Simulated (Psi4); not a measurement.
**S2F2 (Difluorodisulfane): MP2/pcseg-3 (density fitting, density fitting for correlation, sweep point 4)**

Aim: the vertical ionisation energy of S2F2 (Difluorodisulfane) at MP2/pcseg-3 (density fitting, density fitting for correlation, sweep point 4), from 2 runs. 

The results are computed with Psi4 1.11.

## (1) Starting point

S2F2: 4 atoms, total charge 0, spin state singlet. As SMILES, `FSSF`. Geometry: relaxed at GFN2-xTB.

Bond lengths: F1–S2 1.695 Å, S2–S3 1.921 Å, S3–F4 1.694 Å. Angles: F1–S2–S3 106.1°, S2–S3–F4 105.9°.

## (2) A single-point energy at MP2/pcseg-3 (density fitting, density fitting for correlation, sweep point 4)

calc.in

```
memory 1600 mb

molecule {
  F     -3.41537761    -0.41893338    -1.18648344
  S     -0.86766775     1.52215550    -1.17854659
  S      1.99475710    -0.57358857    -0.41158235
  F      2.28826936    -0.52961464     2.77661239
  units au
  symmetry c1
}

set {
  basis           pcseg-3
  puream          true
  scf_type        df
  num_frozen_docc 12
}

energy('mp2')
```

Run with:

```console
$ psi4 -i calc.in -o calc.out -n 1
```

calc.out:

```text
Psi4 1.11 release

   => Loading Basis Set <=

    Name: PCSEG-3
    Role: ORBITAL
    Keyword: BASIS

         ---------------------------------------------------------
                                   SCF
                              RHF Reference
                        1 Threads,   1525 MiB Core
         ---------------------------------------------------------

  ==> Geometry <==

    Molecular point group: c1
    Full point group: C1

    Geometry (in Bohr), charge = 0, multiplicity = 1:

       Center              X                  Y                   Z               Mass
    ------------   -----------------  -----------------  -----------------  -----------------
         F           -3.558814807385    -0.539657699879    -0.984113292953    18.998403162730
         S           -1.011104947385     1.401431180121    -0.976176442953    31.972071174400
         S            1.851319902615    -0.694312889879    -0.209212202953    31.972071174400
         F            2.144832162615    -0.650338959879     2.978982537047    18.998403162730

  Running in c1 symmetry.

  Rotational constants: A =      0.34392  B =      0.08999  C =      0.08386 [cm^-1]
  Rotational constants: A =  10310.58077  B =   2697.93654  C =   2514.01825 [MHz]
  Nuclear repulsion =  224.834004836040720

  Charge       = 0
  Multiplicity = 1
  Electrons    = 50
  Nalpha       = 25
  Nbeta        = 25

  ==> Algorithm <==

  SCF Algorithm Type is DF.
  DIIS enabled.
  MOM disabled.
  Fractional occupation disabled.
  Guess Type is SAD.
  Energy threshold   = 1.00e-08
  Density threshold  = 1.00e-08
  Integral threshold = 1.00e-12

  ==> Primary Basis <==

  Basis Set: PCSEG-3
    Blend: PCSEG-3
    Number of shells: 68
    Number of basis functions: 248
    Number of Cartesian functions: 312
    Spherical Harmonics?: true
    Max angular momentum: 4

   => Loading Basis Set <=

    Name: (PCSEG-3 AUX)
    Role: JKFIT
    Keyword: DF_BASIS_SCF

  ==> Integral Setup <==

  DFHelper Memory: AOs need 0.187 GiB; user supplied 1.118 GiB.
  SCF_SUBTYPE=INCORE selected. In-core MEM_DF algorithm will be used.
  Using in-core AOs.

  ==> MemDFJK: Density-Fitted J/K Matrices <==

    J tasked:                   Yes
    K tasked:                   Yes
    wK tasked:                   No
    Memory [MiB]:              1144
    Algorithm:                 Core
    Schwarz Cutoff:           1E-12
    Mask sparsity (%):       8.1100
    Fitting Condition:        1E-10

   => Auxiliary Basis Set <=

  Basis Set: (PCSEG-3 AUX)
    Blend: DEF2-UNIVERSAL-JKFIT
    Number of shells: 126
    Number of basis functions: 410
    Number of Cartesian functions: 496
    Spherical Harmonics?: true
    Max angular momentum: 4

  Minimum eigenvalue in the overlap matrix is 9.1254765287E-04.
  Reciprocal condition number of the overlap matrix is 1.5769361089E-04.
    Using symmetric orthogonalization.

  ==> Pre-Iterations <==

  SCF Guess: Superposition of Atomic Densities via on-the-fly atomic UHF (no occupation information).

   -------------------------
    Irrep   Nso     Nmo
   -------------------------
     A        248     248
   -------------------------
    Total     248     248
   -------------------------

  ==> Iterations <==

                           Total Energy        Delta E     RMS |[F,P]|

   @DF-RHF iter SAD:  -993.36971715386994   -9.93370e+02   0.00000e+00
   @DF-RHF iter   1:  -993.90775758935558   -5.38040e-01   1.90347e-03 DIIS/ADIIS
   @DF-RHF iter   2:  -993.96760135406487   -5.98438e-02   1.47576e-03 DIIS/ADIIS
   @DF-RHF iter   3:  -994.00853736469992   -4.09360e-02   1.94127e-04 DIIS/ADIIS
   @DF-RHF iter   4:  -994.01163838147193   -3.10102e-03   7.82841e-05 DIIS
   @DF-RHF iter   5:  -994.01237704198570   -7.38661e-04   2.81505e-05 DIIS
   @DF-RHF iter   6:  -994.01250576141899   -1.28719e-04   1.08591e-05 DIIS
   @DF-RHF iter   7:  -994.01252255271777   -1.67913e-05   2.74183e-06 DIIS
   @DF-RHF iter   8:  -994.01252325591827   -7.03200e-07   5.71485e-07 DIIS
   @DF-RHF iter   9:  -994.01252328172495   -2.58067e-08   2.04745e-07 DIIS
   @DF-RHF iter  10:  -994.01252328425824   -2.53328e-09   9.38635e-08 DIIS
   @DF-RHF iter  11:  -994.01252328468956   -4.31328e-10   2.82367e-08 DIIS
   @DF-RHF iter  12:  -994.01252328474561   -5.60476e-11   7.16147e-09 DIIS
  Energy and wave function converged.

  ==> Post-Iterations <==

    Orbital Energies [Eh]
    ---------------------

    Doubly Occupied:

       1A    -92.047065     2A    -92.046922     3A    -26.313753
       4A    -26.313637     5A     -9.078710     6A     -9.078315
       7A     -6.759370     8A     -6.758904     9A     -6.758062
      10A     -6.757573    11A     -6.757140    12A     -6.756995
      13A     -1.599112    14A     -1.595672    15A     -1.118125
      16A     -0.892786    17A     -0.723569    18A     -0.695622
      19A     -0.695068    20A     -0.676967    21A     -0.675727
      22A     -0.626526    23A     -0.517125    24A     -0.442277
      25A     -0.437900

    Virtual:

      26A      0.058666    27A      0.064495    28A      0.095213
      29A      0.171245    30A      0.179153    31A      0.187422
      32A      0.212166    33A      0.224936    34A      0.252236
      35A      0.264317    36A      0.285720    37A      0.286534
      38A      0.336748    39A      0.354691    40A      0.371211
      41A      0.376990    42A      0.444663    43A      0.445920
      44A      0.471007    45A      0.478076    46A      0.552414
      47A      0.587999    48A      0.636164    49A      0.717577
      50A      0.739606    51A      0.752697    52A      0.813201
      53A      0.861439    54A      0.883907    55A      0.890893
      56A      0.933294    57A      0.963938    58A      1.021472
      59A      1.033271    60A      1.050665    61A      1.118204
      62A      1.127321    63A      1.184176    64A      1.185061
      65A      1.237254    66A      1.238334    67A      1.244675
      68A      1.252986    69A      1.278685    70A      1.291577
      71A      1.314970    72A      1.358036    73A      1.371120
      74A      1.399267    75A      1.454333    76A      1.458016
      77A      1.513064    78A      1.550034    79A      1.559108
      80A      1.570918    81A      1.579256    82A      1.617997
      83A      1.622549    84A      1.666964    85A      1.723764
      86A      1.813636    87A      1.817389    88A      1.871345
      89A      1.897216    90A      1.979552    91A      2.058550
      92A      2.119762    93A      2.145150    94A      2.205894
      95A      2.229211    96A      2.275404    97A      2.376927
      98A      2.430135    99A      2.514173   100A      2.519461
     101A      2.679329   102A      2.888411   103A      3.098121
     104A      3.103437   105A      3.122325   106A      3.207566
     107A      3.211929   108A      3.227423   109A      3.237286
     110A      3.269092   111A      3.270218   112A      3.312259
     113A      3.314123   114A      3.329357   115A      3.379545
     116A      3.388713   117A      3.504238   118A      3.540676
     119A      3.541954   120A      3.580481   121A      3.635005
     122A      3.699490   123A      3.752073   124A      3.763486
     125A      3.787788   126A      3.843972   127A      3.864909
     128A      3.892156   129A      3.929322   130A      3.954177
     131A      3.966557   132A      4.017495   133A      4.096484
     134A      4.107171   135A      4.120123   136A      4.145658
     137A      4.184760   138A      4.213370   139A      4.296679
     140A      4.305702   141A      4.449730   142A      4.501231
     143A      4.512495   144A      4.523781   145A      4.602051
     146A      4.628925   147A      4.633885   148A      4.635554
     149A      4.650335   150A      4.685215   151A      4.717611
     152A      4.752890   153A      4.762810   154A      4.814804
     155A      4.869413   156A      4.938258   157A      4.991236
     158A      5.201232   159A      5.217793   160A      5.282879
     161A      5.289203   162A      5.303908   163A      5.357712
     164A      5.427510   165A      5.462538   166A      5.585497
     167A      5.679093   168A      5.779231   169A      5.800818
     170A      5.817193   171A      5.983630   172A      5.985779
     173A      6.013010   174A      6.081974   175A      6.092291
     176A      6.110381   177A      6.365437   178A      6.458832
     179A      6.520225   180A      6.656917   181A      6.793089
     182A      6.888377   183A      8.720664   184A      8.723143
     185A      8.724136   186A      8.724508   187A      8.737447
     188A      8.737564   189A      8.737660   190A      8.737755
     191A      8.812624   192A      8.816991   193A      8.823164
     194A      8.832898   195A      8.869276   196A      8.871132
     197A      8.921776   198A      8.922394   199A      8.936554
     200A      8.940020   201A      9.027260   202A      9.034209
     203A      9.055427   204A      9.070151   205A      9.267679
     206A      9.279862   207A      9.325987   208A      9.368898
     209A      9.787024   210A      9.818076   211A     12.050455
     212A     12.051717   213A     12.053189   214A     12.055872
     215A     12.145070   216A     12.149952   217A     12.157320
     218A     12.157696   219A     12.590170   220A     12.593226
     221A     12.621949   222A     12.628486   223A     12.927845
     224A     12.969487   225A     20.063544   226A     20.267686
     227A     20.273729   228A     20.285383   229A     20.295934
     230A     20.309610   231A     20.338253   232A     20.376072
     233A     20.386578   234A     20.891622   235A     21.137733
     236A     22.532829   237A     27.723290   238A     27.727519
     239A     27.734336   240A     27.747264   241A     27.817839
     242A     27.820917   243A     27.836181   244A     27.870802
     245A     28.092646   246A     28.094988   247A     57.145536
     248A     57.188085

    Final Occupation by Irrep:
              A
    DOCC [    25 ]
    NA   [    25 ]
    NB   [    25 ]

  @DF-RHF Final Energy:  -994.01252328474561

   => Energetics <=

    Nuclear Repulsion Energy =            224.8340048360407195
    One-Electron Energy =               -1825.4472129828041034
    Two-Electron Energy =                 606.6006848620177152
    Total Energy =                       -994.0125232847456118

Computation Completed

Properties will be evaluated at   0.000000,   0.000000,   0.000000 [a0]

Properties computed using the SCF density matrix

 Multipole Moments:

 ------------------------------------------------------------------------------------
     Multipole            Electronic (a.u.)      Nuclear  (a.u.)        Total (a.u.)
 ------------------------------------------------------------------------------------

 L = 1.  Multiply by 2.5417464519 to convert [e a0] to [Debye]
 Dipole X            :         -0.2822818            0.7175955            0.4353137
 Dipole Y            :         -0.2400775            0.6039227            0.3638452
 Dipole Z            :          0.4015793           -1.0123951           -0.6108159
 Magnitude           :                                                    0.8336530

 ------------------------------------------------------------------------------------

	total time  =          3 seconds =       0.05 minutes

  //>>>>>>>>>>>>>>>>>>>>>>>>>>>>>>>>>>>//
  //               DFMP2               //
  //<<<<<<<<<<<<<<<<<<<<<<<<<<<<<<<<<<<//

   => Loading Basis Set <=

    Name: (PCSEG-3 AUX)
    Role: RIFIT
    Keyword: DF_BASIS_MP2

	 --------------------------------------------------------
	                          DF-MP2
	      2nd-Order Density-Fitted Moller-Plesset Theory
	              RMP2 Wavefunction,   1 Threads

	 --------------------------------------------------------

   => Auxiliary Basis Set <=

  Basis Set: (PCSEG-3 AUX)
    Blend: DEF2-QZVPP-RI
    Number of shells: 148
    Number of basis functions: 616
    Number of Cartesian functions: 826
    Spherical Harmonics?: true
    Max angular momentum: 5

	 --------------------------------------------------------
	                 NBF =   248, NAUX =   616
	 --------------------------------------------------------
	   CLASS    FOCC     OCC    AOCC    AVIR     VIR    FVIR
	   PAIRS      12      25      13     223     223       0
	 --------------------------------------------------------

	-----------------------------------------------------------
	 ==================> DF-MP2 Energies <====================
	-----------------------------------------------------------
	 Reference Energy          =    -994.0125232847456118 [Eh]
	 Singles Energy            =      -0.0000000000000000 [Eh]
	 Same-Spin Energy          =      -0.2332773642090161 [Eh]
	 Opposite-Spin Energy      =      -0.6924591840752361 [Eh]
	 Correlation Energy        =      -0.9257365482842522 [Eh]
	 Total Energy              =    -994.9382598330298606 [Eh]
	-----------------------------------------------------------
	 ================> DF-SCS-MP2 Energies <==================
	-----------------------------------------------------------
	 SCS Same-Spin Scale       =       0.3333333333333333 [-]
	 SCS Opposite-Spin Scale   =       1.2000000000000000 [-]
	 SCS Same-Spin Energy      =      -0.0777591214030054 [Eh]
	 SCS Opposite-Spin Energy  =      -0.8309510208902833 [Eh]
	 SCS Correlation Energy    =      -0.9087101422932886 [Eh]
	 SCS Total Energy          =    -994.9212334270389420 [Eh]
	-----------------------------------------------------------

	total time  =          1 seconds =       0.02 minutes

    Psi4 run time: 0:00:03.86
```

It took 4.8 s on 1 thread of AMD EPYC 9R45 (Zen 5), shared host; peak memory 0.56 GiB.

[end of part 1 of 2]
